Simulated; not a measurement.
## Rutile MgF2: Voigt–Reuss–Hill shear modulus by level of theory

No measured value is used here.

```tsv
level (code)	value (GPa)	cell (Å³/atom)
LDA	…	10.42
PBE	49.2	11.38
PBEsol	50.4	10.98
r²SCAN	54.7	10.84
```

**Question.** Some entries are withheld; supply them.

**Answer.** 
- LDA, value (GPa): 53.1

Each level is taken at its own relaxed cell. Cutoffs differ between the levels. The program's density-functional and Hartree–Fock values are scalar-relativistic unless marked +SOC, with PAW data made under PBE.
